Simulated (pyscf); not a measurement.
Single points on ωB97X-D3(BJ)/def2-SVP structures (PySCF, gas phase). Correlated levels are frozen-core, on RHF or UHF. ΔMP2 is the change of the MP2 total energy from the triple- to the quadruple-zeta basis.

Task: `[O]=[B][OH]` + `[OH2]` + `[H]` [doublet] → `[OH][B]([OH])[OH]` + `[H]` [doublet]
Surface: doublet. Broken: H–O. Formed: H–O, B–O. Give ΔE‡ and ΔE from CCSD(T)/def2-TZVPP + ΔMP2(QZVPP), relative to the separated reactants.

Result: ΔE‡ = 0.8 kcal/mol, ΔE = -54.0 kcal/mol. Zero-point energy shifts the barrier by +4.4 kcal/mol. The H atom is no spectator: over the step it binds to the oxygen of the B=O bond, while water adds to boron and gives up another H atom. The saddle has an imaginary mode of 268i cm⁻¹. On the reactant side the descent ends in a bound adduct (not fully relaxed), 11.1 kcal/mol under the separated species and 10.0 kcal/mol under the saddle at ωB97X-D3(BJ)/def2-TZVP. One saddle was located; it need not be the lowest between these sides. The CCSD(T) − MP2 part came from the unnamed code, without density fitting, on the same reference.
